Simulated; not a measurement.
α-quartz (SiO2): Voigt–Reuss–Hill bulk modulus by level of theory

No measured value is used here.

```csv
level (code),value (GPa),cell (Å³/atom)
LDA,34.6,12.22
PBE,31.8,13.38
PBEsol,31.3,12.84
r²SCAN,[?],12.62
HSE06,32.1,13.07
```

Some entries are withheld; supply them.


- r²SCAN, value (GPa): 37.9

Each level is taken at its own relaxed cell. Cutoffs differ between the levels. The program's density-functional and Hartree–Fock values are scalar-relativistic unless marked +SOC, with PAW data made under PBE.
